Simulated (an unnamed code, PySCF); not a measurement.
System: sum formula SiP4H8 (charge 0, singlet). 
Structure (B3LYP-D3(BJ)/def2-TZVP (unnamed code) minimum search):
```xyz
13

P      2.1835    -0.0786     0.6006
Si    -0.0025     0.0047     0.0003
P     -0.4262     1.8195    -1.2907
P     -0.4056    -1.9170    -1.1358
P     -1.1959     0.0751     1.9278
H      2.6544     0.2113    -0.7067
H      2.2267     1.2773     1.0192
H      0.1977     1.2864    -2.4496
H     -1.7240     1.3881    -1.6743
H     -1.8111    -1.7224    -1.1603
H     -0.4396    -2.7405     0.0202
H     -0.9744     1.4596     2.1565
H     -2.4309     0.2887     1.2613
```
Charge 0, spin multiplicity 1.


Quantity: enthalpy of formation at 298 K (from the atomisation energy, B3LYP-D3(BJ)/def2-TZVP harmonic zero-point and thermal terms from PySCF, and the atoms' enthalpies of formation in the G2/97 table, which holds older values for B and Si; no spin-orbit terms, and no core term in the frozen-core levels), in eV. Correlated levels leave the core frozen unless marked. Open shells are spin-unrestricted. No spin-orbit coupling. Non-relativistic. The coupled-cluster limit lacks core correlation, which all-electron functionals hold. CBS(X,Y): correlation extrapolated as X^-3; Hartree-Fock from the larger set. [CCSD(T)-MP2]/basis is that difference in the basis named.

```csv
level,program,enthalpy of formation at 298 K (eV)
r2SCAN-D3(BJ)/def2-TZVPD,unnamed code + dftd3,-0.09
HSE06/def2-TZVPD,unnamed code,0.41
MP2/6-31G*,unnamed code,6.99
SCS-MP2/6-31G,unnamed code,12.40
CCSD(T)/cc-pV(Q+d)Z,unnamed code,0.57
"RI-MP2/CBS(aug-cc-pV(T+d)Z,aug-cc-pV(Q+d)Z)+[CCSD(T)-MP2]/aug-cc-pV(D+d)Z",unnamed code,0.03
"CCSD(T)/CBS(cc-pV(T+d)Z,cc-pV(Q+d)Z)",unnamed code,-0.07
```
